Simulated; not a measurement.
A set of cells, compared by their volume per atom.

Cell A: acetic acid, CH3COOH (Pna2₁), 32 atoms in the cell, k-point mesh 8×6×3 on the run's own vectors.
```xyz
32
Lattice="0.0000 3.9921 0.0000 0.0000 0.0000 5.7486 13.1350 0.0000 0.0000" Properties=species:S:1:pos:R:3 pbc="T T T"
C      1.1700     0.4586     4.8793
C      2.1761     0.8399     3.8404
O      3.3685     0.5060     3.8616
O      1.6759     1.5750     2.8603
H      0.4140    -0.1945     4.4247
H      1.6563    -0.0679     5.7034
H      0.6446     1.3508     5.2397
H      2.3973     1.8491     2.1873
C     11.9651     3.5335     2.0049
C     10.9589     3.1522     0.9660
O      9.7665     3.4861     0.9873
O     11.4591     2.4171     5.7347
H     12.7211     4.1865     1.5503
H     11.4788     4.0600     2.8290
H     12.4904     2.6413     2.3654
H     10.7377     2.1429     5.0616
C      5.3975     2.4547     2.0049
C      4.3914     2.8360     0.9660
O      3.1990     2.5020     0.9873
O      4.8916     3.5710     5.7347
H      6.1535     1.8016     1.5503
H      4.9113     1.9281     2.8290
H      5.9229     3.3468     2.3654
H      4.1702     3.8452     5.0616
C      7.7375     1.5374     4.8793
C      8.7436     1.1561     3.8404
O      9.9360     1.4901     3.8616
O      8.2435     0.4211     2.8603
H      6.9815     2.1905     4.4247
H      8.2238     2.0639     5.7034
H      7.2121     0.6452     5.2397
H      8.9649     0.1469     2.1873
```

Cell B: acetic acid, CH3COOH (P-1), 16 atoms in the cell; this is a structure built by hand that this text hasn't matched to a measured one, k-point mesh 10×8×6 on the run's own vectors.
```yaml
crystal:
  lattice:
    - [3.97465, -0.18810, -0.04741]
    - [0.07500, 5.70361, -0.13008]
    - [1.44351, 1.97644, 6.66306]
  atoms:
    - { symbol: C, position: [0.35829, 0.66999, 0.69313] }
    - { symbol: C, position: [0.20461, 0.81350, 0.83078] }
    - { symbol: O, position: [0.22430, 0.76090, 0.00918] }
    - { symbol: O, position: [0.04853, 0.00220, 0.74590] }
    - { symbol: H, position: [0.56466, 0.78474, 0.57941] }
    - { symbol: H, position: [0.45989, 0.50828, 0.77655] }
    - { symbol: H, position: [0.16448, 0.61940, 0.61546] }
    - { symbol: H, position: [0.94572, 0.09114, 0.84930] }
    - { symbol: C, position: [0.64171, 0.33001, 0.30687] }
    - { symbol: C, position: [0.79539, 0.18650, 0.16922] }
    - { symbol: O, position: [0.77570, 0.23910, 0.99082] }
    - { symbol: O, position: [0.95147, 0.99780, 0.25410] }
    - { symbol: H, position: [0.43534, 0.21526, 0.42059] }
    - { symbol: H, position: [0.54011, 0.49172, 0.22345] }
    - { symbol: H, position: [0.83552, 0.38060, 0.38454] }
    - { symbol: H, position: [0.05428, 0.90886, 0.15070] }
```

Computed with an electronic-structure code (plane waves, PAW), the program's default PAW set. Each column's cells are at rest at that level. No structure search was made; lower ones may exist. Larger cells are relaxed from a start prepared with the learned potential CHGNet, on a coarser mesh till forces fall under 0.03 eV/Å, which some starts already meet. The meshes named are those of the closing points.

Values (Å³):

```
system  PBE+D3(BJ)  r2SCAN+D4 (own geometry)
------  ----------  ------------------------
A             9.42                      8.94
B             9.54                      8.80
```

With PBE+D3(BJ) the value of B exceeds that of A by 0.12 Å³. With r2SCAN+D4 (own geometry) the value of A exceeds that of B by 0.14 Å³.

The program is a quantum-chemistry and plane-wave code.
